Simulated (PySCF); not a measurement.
**C2H5N (aziridine) at 6 levels**

Aim: a comparison of 6 runs (HF/STO-3G, HF/3-21G, M06-2X/def2-SVPD, revPBE/def2-SVPD, wB97M-V/def2-SVPD, SCS-MP2/def2-SVPD) of C2H5N (aziridine). Input form: a Python script.

The results are computed with PySCF 2.14.0.

1 further run of the same task is left out (set aside as unsound or not needed).

### 1 The system as given

The species is C2H5N (8 atoms), meant as a singlet with charge 0. As SMILES, `C1CN1`. The shape is that of a PBE0-D4/def2-TZVP optimisation.

Bond lengths: C1–C2 1.474 Å, C1–N3 1.458 Å, C2–N3 1.458 Å, C1–H4 1.085 Å, C1–H5 1.084 Å, C2–H6 1.084 Å, C2–H7 1.085 Å, N3–H8 1.013 Å. Some angles: C1–C2–N3 59.6°, C2–C1–N3 59.6°, C1–N3–C2 60.7°, C1–C2–H6 119.8°, C1–C2–H7 117.8°, N3–C2–H6 114.9°, N3–C2–H7 118.8°, C2–C1–H4 117.8°, C2–C1–H5 119.8°, N3–C1–H4 118.8°.

### 2 A single-point energy at HF/STO-3G (run 1)

input.py reads:

```python
from pyscf import gto, scf

mol = gto.M(
    atom='''
C   -0.441950   0.372860  -0.526630
C    0.701820   0.041300   0.342680
N   -0.646410  -0.379240   0.705850
H   -0.523890  -0.146250  -1.476300
H   -0.850360   1.377350  -0.521460
H    1.130680   0.803020   0.984310
H    1.406100  -0.705720  -0.009460
H   -0.775990  -1.363310   0.501020
''',
    verbose=3,
    max_memory=1860,
    basis='sto-3g',
)

mf = scf.RHF(mol)
mf.conv_tol = 1e-10
mf.kernel()
if not mf.converged:
    mf = mf.newton().run(mf.mo_coeff, mf.mo_occ)

etot = mf.e_tot
print(f'total energy: {etot:.8f} hartree')
```

Started as:

```sh
$ OMP_NUM_THREADS=1 python input.py
```

Standard output:

```text
converged SCF energy = -131.397535639589
total energy: -131.39753564 hartree
```

Run time: 0.68 s. Hardware: 1 thread of Arm Neoverse V1, shared host; peak memory 0.099 GiB.

### 3 A single-point energy at HF/3-21G (run 2)

run.py reads:

```python
from pyscf import gto, scf

mol = gto.M(
    atom='''
C     -0.835164     0.704603    -0.995186
C      1.326248     0.078046     0.647571
N     -1.221538    -0.716660     1.333863
H     -0.990009    -0.276372    -2.789803
H     -1.606948     2.602814    -0.985417
H      2.136676     1.517488     1.860076
H      2.657144    -1.333618    -0.017877
H     -1.466409    -2.576283     0.946791
''',
    charge=0,
    max_memory=1860,
    unit='bohr',
    verbose=3,
    basis='3-21g',
)

mf = scf.RHF(mol)
mf.conv_tol = 1e-10
mf.kernel()
if not mf.converged:
    mf = mf.newton().run(mf.mo_coeff, mf.mo_occ)

energy = mf.e_tot
print(f'total energy: {energy:.8f} hartree')
```

Started as:

```sh
$ OMP_NUM_THREADS=1 python run.py
```

Standard output:

```text
converged SCF energy = -132.275623152424
total energy: -132.27562315 hartree
```

Wall time 0.7 s (1 thread of Arm Neoverse V1, shared host); peak memory 0.1 GiB.

Runs 3 to 5 aren't shown in full; the table further down has their settings and results.

### 4 The energy at SCS-MP2/def2-SVPD (run 6)

calc.py reads:

```python
# aziridine
from pyscf import gto, scf, mp

mol = gto.M(
    atom='''
C   -0.441950   0.372860  -0.526630
C    0.701820   0.041300   0.342680
N   -0.646410  -0.379240   0.705850
H   -0.523890  -0.146250  -1.476300
H   -0.850360   1.377350  -0.521460
H    1.130680   0.803020   0.984310
H    1.406100  -0.705720  -0.009460
H   -0.775990  -1.363310   0.501020
''',
    max_memory=1860,
    verbose=3,
    basis='def2-svpd',
)

hf = scf.RHF(mol)
hf.conv_tol = 1e-10
hf.kernel()
if not hf.converged:
    hf = hf.newton().run(hf.mo_coeff, hf.mo_occ)

pt = mp.MP2(hf, frozen=3).run()
etot = hf.e_tot + 1.2 * pt.e_corr_os + pt.e_corr_ss / 3
print(f'total energy: {etot:.8f} hartree')
```

Started as:

```sh
$ OMP_NUM_THREADS=1 python calc.py
```

Standard output:

```text
converged SCF energy = -132.95076403015
E(RMP2) = -133.417776366966  E_corr = -0.467012336815437
E(SCS-RMP2) = -133.413787636669  E_corr = -0.463023606518344
total energy: -133.41378764 hartree
```

It took 2.4 s on 1 thread of Arm Neoverse V1, shared host; peak memory 0.24 GiB.

### 5 All runs side by side

| run | level | integration grid | nlc grid | energy (Eh) | dipole moment (D) of the reference | HOMO energy (eV) | LUMO energy (eV) | wall time |
| --- | --- | --- | --- | --- | --- | --- | --- | --- |
| 1 | HF/STO-3G | – | – | -131.397536 | 1.79 | -9.02 | 12.98 | 0.68 s |
| 2 | HF/3-21G | – | – | -132.275623 | 2.23 | -10.42 | 6.86 | 0.7 s |
| 3 | M06-2X/def2-SVPD | 5 | – | -133.765328 | 1.71 | -8.65 | 1.20 | 38 s |
| 4 | revPBE/def2-SVPD | 5 | – | -133.798093 | 1.59 | -5.74 | 0.18 | 15 s |
| 5 | wB97M-V/def2-SVPD | 5 | 1 | -133.762756 | 1.71 | -9.64 | 1.94 | 79 s |
| 6 | SCS-MP2/def2-SVPD | – | – | -133.413788 | 1.84 | -10.77 | 2.89 | 2.4 s |

### 6 What came out

| quantity | value |
| --- | --- |
| run 6: total energy | -133.41379 Eh |
| run 6: dipole moment (Hartree–Fock density) | 1.84 D |
| run 6: HOMO energy (Hartree–Fock orbitals) | -10.77 eV |
| run 6: LUMO energy (Hartree–Fock orbitals) | 2.89 eV |
| run 6: HOMO–LUMO gap (Hartree–Fock orbitals) | 13.67 eV |
| run 6: correlation energy (3 core orbitals frozen) | -463.0 mEh |

What this shows: Over runs 1, 2, 3, 4, 5 the dipole moment (its size) runs from 1.59 D (revPBE/def2-SVPD) to 2.23 D (HF/3-21G). The two ends differ in method and basis. Over runs 1, 2, 3, 4, 5 the HOMO–LUMO gap runs from 5.92 eV (revPBE/def2-SVPD) to 22.00 eV (HF/STO-3G). Totals of different functionals can't be ranked against each other. In run 1 the basis is minimal, so the values are rough. All runs together took 2.3 min, the longest 79 s.
